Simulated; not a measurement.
in.yaml

```yaml
crystal:
  periodic: [false, false, false]
  atoms:
    - {symbol: Si, position_ang: [0.000000, -0.144041, 1.273896]}
    - {symbol: Mg, position_ang: [0.000000, -0.042264, -1.395056]}
    - {symbol: H, position_ang: [0.000000, 5.073932, 1.257232]}
    - {symbol: H, position_ang: [0.000000, -0.041182, -3.113671]}
basis:
  gaussian: {orbitals: 6-31G}
correlation: {method: sc_nevpt2, electrons: all, active_space: {window: {electrons: 6, orbitals: 4}}}
output: {forces: true}
```

```sh
$ dft run in.yaml --threads 1 --pin off --events-out ev --progress --plain --max-ram 2393MiB
```

The program prints:

```
336 factors; integrals over basis functions are off by at most 2.1e-4 eV
mean field evaluation 1: about -13311.0703 eV, gradient 1.7e1 eV
mean field evaluation 2: about -13311.1018 eV, gradient 1.7e1 eV
mean field evaluation 4: about -13312.6882 eV, gradient 1.1e1 eV
mean field evaluation 8: about -13315.2397 eV, gradient 2.8e0 eV
mean field evaluation 16: about -13315.3059 eV, gradient 2.2e-6 eV
mean field evaluation 32: about -13313.4661 eV, gradient 1.8e-1 eV
mean field evaluation 64: about -13312.6497 eV, gradient 1.5e1 eV
mean field evaluation 96: about -13313.4635 eV, gradient 1.9e-1 eV
mean field -13315.30594534 eV, -489.3284680528 hartree, gradient 2.5e-6 eV, S^2 0.000000; 8 other end points of the search recorded, 0 dependent functions left out; unrestricted orbitals would lower it
reference -13315.30594534 eV, -489.3284680528 hartree; 14, 14 occupied and 16, 16 virtual orbitals, 336 factors
state -13319.44569696 eV, -489.4806011188 hartree
state -13319.44569696 eV, -489.4806011188 hartree; corrected -13320.66059781 eV, -489.5252479014 hartree
WARN: 2 active orbitals are nearly empty or full. The corrections depend on them more than the energy does, and are more stable in an active space without them
the calculation of the forces begins
Total energy: -13320.66059781 eV, -489.5252479014 hartree
Atom 0 at     0.000000    -0.144041     1.273896 Å, force     0.000000     0.009142     0.340812 eV/Å
Atom 1 at     0.000000    -0.042264    -1.395056 Å, force     0.000000    -0.026442    -0.076353 eV/Å
Atom 2 at     0.000000     5.073932     1.257232 Å, force    -0.000000    -0.008638    -0.001586 eV/Å
Atom 3 at     0.000000    -0.041182    -3.113671 Å, force    -0.000000     0.025938    -0.262873 eV/Å
Dipole moment:    -0.000000     0.032917    -0.030894 e Å
```

Forces (eV/Å):
```
Si   0.000  0.009  0.341
Mg   0.000 -0.026 -0.076
H    0.000 -0.009 -0.002
H    0.000  0.026 -0.263
```

Ran on 1 thread of Arm Neoverse V1, shared host: 1.8 s wall, 0.08 GiB peak host memory.
